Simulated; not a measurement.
Species: H4BN2O, charge 0, multiplicity 2. SMILES: NB(N)[O]
Geometry: optimised at B3LYP-D3(BJ)/def2-TZVP.

Wanted: enthalpy of formation at 298 K, in kcal/mol. Terms: open shells spin-unrestricted; non-relativistic; spin-orbit terms left out; dispersion terms only where a functional's name holds one. First-principles rows: single points at B3LYP-D3(BJ) geometries, with unscaled harmonic terms from B3LYP/6-31G* at its own minima, enthalpies of formation by atomisation with measured atoms.

```
species   coefficient  E at HF/3-21G, Eh  E at wB97M-V/def2-TZVPD, Eh  H(298 K) - E, kcal/mol
--------  -----------  --------------------------  ------------------------------------  ----------------------
NB(N)[O]           +1                  -209.71595                            -212.05613                   41.00
B atom             -1                   -24.38976                             -24.64968                       -
H atom             -4                    -0.49620                              -0.49411                       -
N atom             -2                   -54.10539                             -54.59266                       -
O atom             -1                   -74.39366                             -75.07806                       -
```

The atoms take no thermal term, since their enthalpies of formation at 0 K are used: the result is the sum of coefficient times E, plus the molecule's thermal term, plus number times (enthalpy of formation minus H(298) - H(0)) over the atoms. Measured values of the atoms (G2/97 table in ASE), kcal/mol:

```json
[
 {"atom": "B", "number": "1", "enthalpy of formation of the gas at 0 K": "136.20", "H(298) - H(0) of the element's standard state": "0.29"},
 {"atom": "H", "number": "4", "enthalpy of formation of the gas at 0 K": "51.63", "H(298) - H(0) of the element's standard state": "1.01"},
 {"atom": "N", "number": "2", "enthalpy of formation of the gas at 0 K": "112.53", "H(298) - H(0) of the element's standard state": "1.04"},
 {"atom": "O", "number": "1", "enthalpy of formation of the gas at 0 K": "58.99", "H(298) - H(0) of the element's standard state": "1.04"}
]
```

 1 Eh = 627.5095 kcal/mol.

### Question
Compute it at each level from the table.

### Answer

- HF/3-21G: the sum of coefficient times E is -0.73695 Eh, or -462.44 kcal/mol; the thermal terms add 41.00; the atoms' measured terms add 619.32. Result: 197.9 kcal/mol.
- wB97M-V/def2-TZVPD: the sum of coefficient times E is -1.16663 Eh, or -732.07 kcal/mol; the thermal terms add 41.00; the atoms' measured terms add 619.32. Result: -71.8 kcal/mol.
